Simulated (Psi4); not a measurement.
# AQCC/jun-cc-pV(D+d)Z run of [BH4]− (SMILES [BH4-])

Aim: the energy change on altering one bond length of [BH4]− at AQCC/jun-cc-pV(D+d)Z, from 2 runs. The job is set up through an ASE script.

The results are computed with Psi4 1.11.

1 further run of the same task is left out (set aside as unsound or not needed).

## (1) The system as given

The species is [BH4]− (5 atoms), meant as a singlet with charge -1. As SMILES, `[BH4-]`. The shape is that of a GFN2-xTB optimisation.

Bond lengths: B1–H2 1.228 Å, B1–H3 1.229 Å, B1–H4 1.229 Å, B1–H5 1.229 Å. Angles: H2–B1–H3 109.5°, H2–B1–H4 109.5°, H2–B1–H5 109.5°, H3–B1–H4 109.5°, H3–B1–H5 109.4°, H4–B1–H5 109.5°.

## (2) Energy and forces at AQCC/jun-cc-pV(D+d)Z

bh4.xyz reads:

```xyz
5
BH4
B      0.000100     0.000170    -0.000110
H      0.683660     0.997010     0.217690
H      0.726340    -0.988490    -0.067070
H     -0.600410     0.139700    -1.063360
H     -0.809690    -0.148380     0.912850
```

run_ase.py reads:

```python
import numpy as np
from ase.calculators.psi4 import Psi4
from ase.io import read

mol = read('bh4.xyz')
calc = Psi4(atoms=mol, method='aqcc', basis='jun-cc-pV(D+d)Z', memory='1600MB', num_threads=1, charge=-1, multiplicity=1, label='bh4', reference='rhf')
calc.psi4.set_options({'scf_type': 'pk'})
mol.calc = calc

forces = mol.get_forces()
print(f'energy: {mol.get_potential_energy():.6f} eV')
print('forces / eV A^-1')
print(np.round(forces, 5))
```

Run with:

```bash
$ python run_ase.py
```

bh4.dat:

```text
Psi4 1.11 release

   => Loading Basis Set <=

    Name: JUN-CC-PV(D+D)Z
    Role: ORBITAL
    Keyword: BASIS

         ---------------------------------------------------------
                                   SCF
                              RHF Reference
                        1 Threads,   1525 MiB Core
         ---------------------------------------------------------

  ==> Geometry <==

    Molecular point group: c1
    Full point group: C1

    Geometry (in Bohr), charge = -1, multiplicity = 1:

       Center              X                  Y                   Z               Mass
    ------------   -----------------  -----------------  -----------------  -----------------
         B            0.000063312388     0.000106364811    -0.000069643627    11.009305360000
         H            1.291804502706     1.883860955713     0.411512706498     1.007825032230
         H            1.372458013740    -1.868190266384    -0.126605704987     1.007825032230
         H           -1.134736123211     0.263779851097    -2.009320946520     1.007825032230
         H           -1.530218006747    -0.280612451125     1.725174719871     1.007825032230

  Running in c1 symmetry.

  Rotational constants: A =      4.15722  B =      4.15357  C =      4.15192 [cm^-1]
  Rotational constants: A = 124630.37788  B = 124521.02841  C = 124471.49506 [MHz]
  Nuclear repulsion =   10.195336356447260

  Charge       = -1
  Multiplicity = 1
  Electrons    = 10
  Nalpha       = 5
  Nbeta        = 5

  ==> Algorithm <==

  SCF Algorithm Type is PK.
  DIIS enabled.
  MOM disabled.
  Fractional occupation disabled.
  Guess Type is SAD.
  Energy threshold   = 1.00e-10
  Density threshold  = 1.00e-10
  Integral threshold = 1.00e-12

  ==> Primary Basis <==

  Basis Set: JUN-CC-PV(D+D)Z
    Blend: JUN-CC-PV(D+D)Z
    Number of shells: 20
    Number of basis functions: 38
    Number of Cartesian functions: 39
    Spherical Harmonics?: true
    Max angular momentum: 2

  ==> Integral Setup <==

  Using in-core PK algorithm.
   Calculation information:
      Number of atoms:                   5
      Number of AO shells:              20
      Number of primitives:             44
      Number of atomic orbitals:        39
      Number of basis functions:        38

      Integral cutoff                 1.00e-12
      Number of threads:                 1

  Performing in-core PK
  Using 549822 doubles for integral storage.
  We computed 22155 shell quartets total.
  Whereas there are 22155 unique shell quartets.

  ==> DiskJK: Disk-Based J/K Matrices <==

    J tasked:                  Yes
    K tasked:                  Yes
    wK tasked:                  No
    Memory [MiB]:             1144
    Schwarz Cutoff:          1E-12

  Minimum eigenvalue in the overlap matrix is 7.5757608443E-03.
  Reciprocal condition number of the overlap matrix is 1.4564503962E-03.
    Using symmetric orthogonalization.

  ==> Pre-Iterations <==

  SCF Guess: Superposition of Atomic Densities via on-the-fly atomic UHF (no occupation information).

   -------------------------
    Irrep   Nso     Nmo
   -------------------------
     A         38      38
   -------------------------
    Total      38      38
   -------------------------

  ==> Iterations <==

                        Total Energy        Delta E     RMS |[F,P]|

   @RHF iter SAD:   -26.27177180415763   -2.62718e+01   0.00000e+00
   @RHF iter   1:   -26.89220344221346   -6.20432e-01   8.32361e-03 ADIIS/DIIS
   @RHF iter   2:   -26.96643979703125   -7.42364e-02   2.72945e-03 ADIIS/DIIS
   @RHF iter   3:   -26.97428879067149   -7.84899e-03   3.65573e-04 ADIIS/DIIS
   @RHF iter   4:   -26.97463752476672   -3.48734e-04   4.28525e-05 DIIS
   @RHF iter   5:   -26.97464346198853   -5.93722e-06   4.39273e-06 DIIS
   @RHF iter   6:   -26.97464352244897   -6.04604e-08   4.71077e-07 DIIS
   @RHF iter   7:   -26.97464352314709   -6.98115e-10   6.05633e-08 DIIS
   @RHF iter   8:   -26.97464352315961   -1.25198e-11   5.34823e-09 DIIS
   @RHF iter   9:   -26.97464352315966   -5.68434e-14   3.56535e-10 DIIS
   @RHF iter  10:   -26.97464352315963    3.19744e-14   7.84898e-11 DIIS
  Energy and wave function converged.

  ==> Post-Iterations <==

    Orbital Energies [Eh]
    ---------------------

    Doubly Occupied:

       1A     -7.294332     2A     -0.450586     3A     -0.187053
       4A     -0.186943     5A     -0.186761

    Virtual:

       6A      0.205283     7A      0.205295     8A      0.205301
       9A      0.235429    10A      0.476668    11A      0.476742
      12A      0.476812    13A      0.567838    14A      0.736695
[... 7 lines of this table left out ...]
      36A      2.749805    37A      2.750770    38A      2.878809

    Final Occupation by Irrep:
              A
    DOCC [     5 ]
    NA   [     5 ]
    NB   [     5 ]

  @RHF Final Energy:   -26.97464352315963

   => Energetics <=

    Nuclear Repulsion Energy =             10.1953363564472603
    One-Electron Energy =                 -57.7286089814777625
    Two-Electron Energy =                  20.5586291018708742
    Total Energy =                        -26.9746435231596315

Computation Completed

Properties will be evaluated at   0.000000,   0.000000,   0.000000 [a0]

Properties computed using the SCF density matrix

 Multipole Moments:

 ------------------------------------------------------------------------------------
     Multipole            Electronic (a.u.)      Nuclear  (a.u.)        Total (a.u.)
 ------------------------------------------------------------------------------------

[... 118 lines left out ...]
  AQCC variational energy:      -0.166303387682
[... 87 lines left out ...]
                        Total Energy        Delta E     RMS |[F,P]|
[... 22 lines left out ...]
  @RHF Final Energy:   -26.97464306870919
[... 76 lines left out ...]
        SCS-MP2 correlation energy:             -0.148519744250
[... 87 lines left out ...]
   @RHF iter   3:   -26.97428652541765   -7.84907e-03   3.65579e-04 ADIIS/DIIS
[... 24 lines left out ...]
    Two-Electron Energy =                  20.5586283689698988
[... 74 lines left out ...]
        SS MP2 correlation energy:              -0.021007728517
[... 86 lines left out ...]
   @RHF iter   6:   -26.97464260297976   -6.04669e-08   4.71254e-07 DIIS
[... 38 lines left out ...]
 Dipole Y            :         -0.0071076            0.0039914           -0.0031162
[... 61 lines left out ...]
        OS AQCC correlation energy:             -0.144642006245
[... 85 lines left out ...]
   @RHF iter   9:   -26.97464172812462   -6.75016e-14   5.58694e-10 DIIS
[... 82 lines left out ...]
  AQCC iterations converged!
[... 17 lines left out ...]
      * AQCC total energy:                     -27.140945100742
[... 85 lines left out ...]
  Energy and wave function converged.
[... 84 lines left out ...]
        OS SCS-MP2 correlation energy:          -0.141517102566
[... 87 lines left out ...]
   @RHF iter   1:   -26.89220203589530   -6.20431e-01   8.32361e-03 ADIIS/DIIS
[... 24 lines left out ...]
    Nuclear Repulsion Energy =             10.1953369529942890
[... 73 lines left out ...]
      * SCS-MP2 total energy:                  -27.123162021945
[... 87 lines left out ...]
   @RHF iter   4:   -26.97459368474315   -3.48861e-04   4.28853e-05 DIIS
[... 24 lines left out ...]
    Total Energy =                        -26.9745996914293933
[... 74 lines left out ...]
        MP2 correlation energy:                 -0.138945161774
[... 86 lines left out ...]
   @RHF iter   7:   -26.97468398734064   -6.98606e-10   6.06998e-08 DIIS
[... 38 lines left out ...]
 Dipole Z            :         -0.0010639            0.0004126           -0.0006514
[... 61 lines left out ...]
        SS AQCC correlation energy:             -0.021653039591
[... 85 lines left out ...]
   @RHF iter  10:   -26.97459780805631    2.13163e-14   1.62503e-10 DIIS
[... 83 lines left out ...]
  AQCC variational energy:      -0.166303537597
[... 87 lines left out ...]
                        Total Energy        Delta E     RMS |[F,P]|
[... 22 lines left out ...]
  @RHF Final Energy:   -26.97468578344694
[... 76 lines left out ...]
        SCS-MP2 correlation energy:             -0.148518451597
[... 87 lines left out ...]
   @RHF iter   3:   -26.97427965477939   -7.84976e-03   3.65593e-04 ADIIS/DIIS
[... 24 lines left out ...]
    Two-Electron Energy =                  20.5594781369829747
[... 74 lines left out ...]
        SS MP2 correlation energy:              -0.021009137303
[... 86 lines left out ...]
   @RHF iter   6:   -26.97465029938693   -6.04592e-08   4.71161e-07 DIIS
[... 38 lines left out ...]
 Dipole Z            :          0.0009013            0.0004126            0.0013138
[... 61 lines left out ...]
        SS AQCC correlation energy:             -0.021659860787
[... 85 lines left out ...]
   @RHF iter  10:   -26.97458090765856   -3.55271e-14   1.29730e-10 DIIS
[... 83 lines left out ...]
  AQCC variational energy:      -0.166303672794
[... 87 lines left out ...]
                        Total Energy        Delta E     RMS |[F,P]|
[... 17 lines left out ...]
    Final Occupation by Irrep:
[... 81 lines left out ...]
        SS SCS-MP2 correlation energy:          -0.006998977483
[... 87 lines left out ...]
   @RHF iter   2:   -26.96644430642828   -7.42277e-02   2.72935e-03 ADIIS/DIIS
[... 24 lines left out ...]
    One-Electron Energy =                 -57.7274473846761182
[... 74 lines left out ...]
        OS MP2 correlation energy:              -0.117931077052
[... 86 lines left out ...]
   @RHF iter   5:   -26.97463629299626   -5.93856e-06   4.39339e-06 DIIS
[... 38 lines left out ...]
 Dipole X            :          0.0019202           -0.0003751            0.0015451
[... 108 lines left out ...]
      * MP2 total energy:                      -27.113575865375
[... 86 lines left out ...]
   @RHF iter   8:   -26.97458223076444   -1.24949e-11   5.33591e-09 DIIS
[... 82 lines left out ...]
  AQCC iterations converged!
[... 17 lines left out ...]
      * AQCC total energy:                     -27.140885872359
[... 45 lines left out ...]
  Running in c1 symmetry.

  Rotational constants: A =      4.15722  B =      4.14587  C =      4.14422 [cm^-1]
  Rotational constants: A = 124630.23969  B = 124289.94838  C = 124240.46910 [MHz]
  Nuclear repulsion =   10.189031269173318

  Charge       = -1
  Multiplicity = 1
  Electrons    = 10
  Nalpha       = 5
  Nbeta        = 5

  ==> DiskJK: Disk-Based J/K Matrices <==

    J tasked:                  Yes
    K tasked:                  Yes
    wK tasked:                  No
    Memory [MiB]:             1144
    Schwarz Cutoff:          1E-12

  Minimum eigenvalue in the overlap matrix is 7.5988473946E-03.
  Reciprocal condition number of the overlap matrix is 1.4615075400E-03.
    Using symmetric orthogonalization.

  ==> Iterations <==

                        Total Energy        Delta E     RMS |[F,P]|

   @RHF iter SAD:   -26.27090947500703   -2.62709e+01   0.00000e+00
   @RHF iter   1:   -26.89236554469383   -6.21456e-01   8.31644e-03 ADIIS/DIIS
   @RHF iter   2:   -26.96650277810760   -7.41372e-02   2.72823e-03 ADIIS/DIIS
   @RHF iter   3:   -26.97434613479576   -7.84336e-03   3.65446e-04 ADIIS/DIIS
   @RHF iter   4:   -26.97469470536148   -3.48571e-04   4.28076e-05 DIIS
   @RHF iter   5:   -26.97470063145579   -5.92609e-06   4.39110e-06 DIIS
   @RHF iter   6:   -26.97470069188764   -6.04319e-08   4.71396e-07 DIIS
   @RHF iter   7:   -26.97470069258758   -6.99934e-10   6.09933e-08 DIIS
   @RHF iter   8:   -26.97470069260027   -1.26903e-11   5.66462e-09 DIIS
   @RHF iter   9:   -26.97470069260033   -6.39488e-14   6.01219e-10 DIIS
   @RHF iter  10:   -26.97470069260030    2.48690e-14   1.61786e-10 DIIS
   @RHF iter  11:   -26.97470069260035   -4.61853e-14   2.32659e-11 DIIS
  Energy and wave function converged.

  ==> Post-Iterations <==

    Orbital Energies [Eh]
    ---------------------

    Doubly Occupied:

       1A     -7.294734     2A     -0.450457     3A     -0.187179
       4A     -0.186943     5A     -0.186609

    Virtual:

       6A      0.205271     7A      0.205302     8A      0.205312
       9A      0.235426    10A      0.476465    11A      0.476586
      12A      0.476761    13A      0.567630    14A      0.736584
[... 7 lines of this table left out ...]
      36A      2.748098    37A      2.750596    38A      2.876963

    Final Occupation by Irrep:
              A
    DOCC [     5 ]
    NA   [     5 ]
    NB   [     5 ]

  @RHF Final Energy:   -26.97470069260035

   => Energetics <=

    Nuclear Repulsion Energy =             10.1890312691733183
    One-Electron Energy =                 -57.7156194657041581
    Two-Electron Energy =                  20.5518875039304874
    Total Energy =                        -26.9747006926003507

Computation Completed

Properties will be evaluated at   0.000000,   0.000000,   0.000000 [a0]

Properties computed using the SCF density matrix

 Multipole Moments:

 ------------------------------------------------------------------------------------
     Multipole            Electronic (a.u.)      Nuclear  (a.u.)        Total (a.u.)
 ------------------------------------------------------------------------------------

 L = 1.  Multiply by 2.5417464519 to convert [e a0] to [Debye]
 Dipole X            :          0.0036060           -0.0003751            0.0032309
 Dipole Y            :          0.0012423           -0.0006301            0.0006123
 Dipole Z            :         -0.0004301            0.0004126           -0.0000176
 Magnitude           :                                                    0.0032884

 ------------------------------------------------------------------------------------

	total time  =          1 seconds =       0.02 minutes
 MINTS: Wrapper to libmints.

   Calculation information:
      Number of threads:                 1
      Number of atoms:                   5
      Number of AO shells:              20
      Number of SO shells:              20
      Number of primitives:             44
      Number of atomic orbitals:        39
      Number of basis functions:        38

      Number of irreps:                  1
      Integral cutoff                 1.00e-12
      Number of functions per irrep: [  38 ]

 OEINTS: Overlap, kinetic, potential, dipole, and quadrupole integrals
         stored in file 35.

      Computing two-electron integrals...done
      Computed 261898 non-zero two-electron integrals.
        Stored in file 33.

  ==> Define tiling <==

        v(ab,cd) diagrams will be evaluated in   1 blocks.
        v(ab,ci) diagrams will be evaluated in   1 blocks over ov2.
        v(ab,ci) diagrams will be evaluated in   1 blocks over ov.

  Allocate cpu memory (     3.05 mb).....done.
  Initialize cpu memory..................done.

  Begin AQCC iterations

   Iter  DIIS          Energy       d(Energy)          |d(T)|     time
      0   0 1   -0.1389293161   -0.1389293161    0.2177030428        0
      1   1 1   -0.1591147390   -0.0201854229    0.0443657369        0
      2   2 1   -0.1654731740   -0.0063584350    0.0148052791        0
[... 9 lines of this table left out ...]
     12   8 5   -0.1663031676   -0.0000000000    0.0000000300        0

  AQCC iterations converged!

  AQCC variational energy:      -0.166303167564
  AQCC transition energy:       -0.166303167991

        OS SCS-MP2 correlation energy:          -0.141518907196
        SS SCS-MP2 correlation energy:          -0.006998964487
        SCS-MP2 correlation energy:             -0.148517871683
      * SCS-MP2 total energy:                  -27.123218564283

        OS MP2 correlation energy:              -0.117932422663
        SS MP2 correlation energy:              -0.020996893462
        MP2 correlation energy:                 -0.138929316125
      * MP2 total energy:                      -27.113630008725

        OS AQCC correlation energy:             -0.144653913250
        SS AQCC correlation energy:             -0.021649254740
        AQCC correlation energy:                -0.166303167564
      * AQCC total energy:                     -27.141003860165

  Total time for AQCC iterations:       0.03 s (user)
                                        0.05 s (system)
                                           0 s (total)

  Time per iteration:                   0.00 s (user)
                                        0.00 s (system)
                                        0.00 s (total)

	total time  =          0 seconds =       0.00 minutes

    Psi4 run time: 0:00:00.58

  //>>>>>>>>>>>>>>>>>>>>>>>>>>>>>>>>>>>//
  //      FiniteDifference Results     //
  //<<<<<<<<<<<<<<<<<<<<<<<<<<<<<<<<<<<//

  Computing gradient from energies.
    Using 3-point formula.
    Energy without displacement:  -27.1409469108
    Check energies below for precision!
    Forces are for mass-weighted, symmetry-adapted cartesians [a0].

     Coord      Energy(-1)        Energy(+1)            Force
        0    -27.1409464994    -27.1409446004      0.0001899000
        1    -27.1409459905    -27.1409451007      0.0000889795
        2    -27.1409453881    -27.1409457139     -0.0000325779
[... 5 lines of this table left out ...]
        8    -27.1408858724    -27.1410038602     -0.0117987805
         -------------------------------------------------------------

[set-up sections that repeat, and orbital energies of the middle runs, are left out above]
```

Standard output:

```text
energy: -738.542783 eV
forces / eV A^-1
[[-0.01677 -0.00786  0.00288]
 [ 0.30786  0.44666  0.09743]
 [ 0.32286 -0.43639 -0.03007]
 [-0.26345  0.06036 -0.45916]
 [-0.3505  -0.06278  0.38892]]
```

Run time: 15 s. Hardware: 1 thread of INTEL XEON PLATINUM 8581C at 2.30GHz (Emerald Rapids), shared host; peak memory 0.24 GiB.

(Part 1 of 2 ends here.)
